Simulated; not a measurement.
# C2H7N2 (charge +1), SMILES N=CC[NH3+]: vertical energies of changing the electron count

With the Python package of the program (0.2.0).

Contents of `c2h7n2.xyz`:
```text
11

N     1.46390    0.76690   -0.00390
C     1.03770   -0.42860    0.25110
C    -0.43230   -0.71560    0.04940
N    -1.11550    0.57500   -0.24320
H     2.48540    0.81730    0.16360
H     1.70040   -1.24480    0.58270
H    -0.88090   -1.14890    0.94520
H    -0.56410   -1.37210   -0.81380
H    -0.40220    1.17670   -0.70020
H    -1.35560    1.07710    0.61860
H    -1.93670    0.49700   -0.84940
```

The cells in order, each with its output:

In [1]:
```python
import dft as az
```

In [2]:
```python
def energy_of(molecule, charge=0, unpaired=0):
    calc = (
        molecule.calculation()
        .basis(gaussian="def2-TZVPP")
        .functional("hf")
    )
    if charge:
        calc = calc.charge(charge)
    if unpaired:
        calc = calc.spin("collinear", total=unpaired)
    report = calc.run(threads=1).report
    if report["published_state_doubts"]:
        print("  doubts:", report["published_state_doubts"])
    return report["free_energy_ev"]
```

In [3]:
```python
c2h7n2 = az.Crystal.molecule_from_extxyz("c2h7n2.xyz")
```

In [4]:
```python
# delta-SCF style differences, no relaxation
parent = energy_of(c2h7n2, 1, 0)
cation = energy_of(c2h7n2, 2, 1)
print(f"E(N)   = {parent:.5f} eV")
print(f"E(N-1) = {cation:.5f} eV  (1 unpaired)")
print(f"vertical ionisation energy {cation - parent:.3f} eV")
```
```text
E(N)   = -5130.51684 eV
E(N-1) = -5116.07773 eV  (1 unpaired)
vertical ionisation energy 14.439 eV
```

At this unrelaxed geometry removing an electron costs 14.44 eV.

Reading the output:
- Total energies depend on the basis set; only differences at equal settings carry meaning.
- The geometry is a force-field or estimated start, not a minimum of this method, and the basis set is short of its limit. All parts are taken at fixed geometry, without zero-point energy. At an unrelaxed start these energies can be a whole eV from those at the minimum, and a small affinity can change sign.
- The expectation value of S² is noticeably off S(S+1) in at least one run, so that state is spin-contaminated.
- Hartree-Fock leaves correlation out, so bond, atomisation and ionisation energies come out well too low.
- Hardware and time: 17 s on 1 thread of AMD EPYC 9B14 (Zen 4), on a shared host, peak memory 0.7 GiB.
